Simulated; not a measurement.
Frontier orbitals of `C/C=C(/C)O`.

Z-matrix (Å, degrees):
```
C
C 1 1.492
H 1 1.095 2 113.7
H 1 1.095 2 111.4 3 120.3
H 1 1.095 2 111.5 3 -120.3
C 2 1.334 1 126.5 3 0.3
H 2 1.084 1 116.9 3 -179.8
O 6 1.361 2 124.6 1 -0.0
C 6 1.487 2 124.6 1 180.0
H 8 0.962 6 109.1 2 0.1
H 9 1.089 6 110.9 2 0.0
H 9 1.094 6 110.3 2 120.9
H 9 1.094 6 110.3 2 -120.8
```

Total charge 0; spin multiplicity 1. Geometry: relaxed with PBE0-D4/def2-TZVP. It is one conformer, not always the lowest. Basis def2-TZVPP.

| functional | HOMO (eV) | LUMO (eV) | gap (eV) |
| --- | --- | --- | --- |
| PBE | -5.02 | 0.05 | 5.07 |
| revPBE | -4.96 | 0.14 | 5.10 |
| BLYP | -4.90 | 0.03 | 4.93 |
| PBE0 | -6.20 | 0.93 | 7.13 |
| r2SCAN0 | -6.33 | 1.40 | 7.73 |
| LC-ωPBE | -8.87 | 3.07 | 11.94 |
| ωB97M-V | -8.42 | 2.42 | 10.84 |
| HF | -8.81 | 3.62 | 12.43 |

A quarter of exact exchange (PBE0) shifts PBE's HOMO by −1.18 eV and its LUMO by +0.87 eV; full exchange at long range (ωB97M-V) shifts them by −3.40 and +2.37 eV. The gap opens from 5.08 to 10.85 eV, since occupied levels lose self-interaction and empty ones feel all the electrons. A positive LUMO is unbound and depends on the basis.

LC-ωPBE has ω = 0.4 bohr⁻¹.

Wall times of runs on this molecule (13 atoms): LC-wPBE/def2-TZVPP single point, 2.1 s; B97M-V/def2-TZVPP single point, 6 s; wB97M-V/def2-TZVPP single point, 7.5 s; PBE0-D4/def2-TZVP vibrational analysis, 2.8 min. They ran on 4 threads of Intel Xeon Platinum 8375C. The hosts were shared, so the times are rough. The program was a development build.
